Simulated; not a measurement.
Job for the program: R-CCSD(T)/aug-cc-pVDZ on C3H4 (SMILES C=C=C) with ghost functions.

Input:
```yaml
crystal:
  periodic: [false, false, false]
  atoms:
    - {symbol: C, position_ang: [0.46693168, 1.16967043, 3.74934318]}
    - {symbol: C, position_ang: [-0.15790449, 0.03045840, 3.72438589]}
    - {symbol: C, position_ang: [-0.78013378, -1.11052865, 3.68236618]}
    - {symbol: H, position_ang: [0.88187757, 1.59962236, 2.84454167]}
    - {symbol: H, position_ang: [0.59308122, 1.72478507, 4.67159442]}
    - {symbol: H, position_ang: [-1.84853690, -1.16345781, 3.50751801]}
    - {symbol: H, position_ang: [-0.25084904, -2.04629472, 3.82032840]}
basis:
  gaussian:
    orbitals: aug-cc-pVDZ
    ghost_atoms:
      - {symbol: C, position_ang: [0.24369359, -0.63466731, 0.33126368]}
      - {symbol: O, position_ang: [0.74888042, 0.37026821, 0.37715518]}
magnetization: {spin_polarized: false}
correlation: {method: ccsd_t, electrons: outside_noble_gas}
scf: {lower_state_search: off}
```

The log:

```
WARN dft: RAYON_NUM_THREADS=1 ignored (pool sized by the plan → 1); use --threads N
Functional definition: HF
these checks for a lower state are left out or cut short: stability, starts, cluster_reference, orbital_swaps, neighbouring_geometries, increment
integrals: 0.38 GiB planned
1309 factors; integrals over basis functions are off by at most 6.8e-4 eV
mean field: 0.34 GiB planned
mean field evaluation 1: about -3150.8607 eV, gradient 2.7e1 eV
mean field evaluation 2: about -3150.8608 eV, gradient 2.7e1 eV
mean field evaluation 4: about -3153.1421 eV, gradient 2.7e0 eV
mean field evaluation 8: about -3153.1737 eV, gradient 7.3e-2 eV
mean field -3153.17375555 eV, -115.8769982185 hartree, gradient 2.6e-6 eV, S^2 0.000000; 0 other end points of the search recorded, 0 dependent functions left out
3 core orbitals not correlated
reference -3153.17375555 eV, -115.8769982185 hartree; 8, 8 occupied and 140, 140 virtual orbitals, 1309 factors
second order -11.00874271 eV of doubles, -0.00000000 eV of singles
coupled cluster: 1.12 GiB planned
cycle   1  -11.49517320 eV  change   -4.9e-1 eV  update   7.7e-2
cycle   2  -11.83216364 eV  change   -3.4e-1 eV  update   2.7e-2
cycle   3  -11.90459467 eV  change   -7.2e-2 eV  update   1.2e-2
cycle   4  -11.90500017 eV  change   -4.1e-4 eV  update   3.7e-3
cycle   5  -11.90664261 eV  change   -1.6e-3 eV  update   1.2e-3
cycle   6  -11.90677805 eV  change   -1.4e-4 eV  update   3.8e-4
cycle   7  -11.90681926 eV  change   -4.1e-5 eV  update   1.2e-4
cycle   8  -11.90687458 eV  change   -5.5e-5 eV  update   4.6e-5
cycle   9  -11.90687519 eV  change   -6.2e-7 eV  update   1.3e-5
perturbative correction -0.49214490 eV, -0.0180859915 hartree
Total energy: -3165.57277564 eV, -116.3326538025 hartree
Checks for a lower state left out: stability, starts, cluster_reference, orbital_swaps, neighbouring_geometries, increment
```

The calculation finished and met its thresholds.

Cost: around 9 core-seconds (rough).
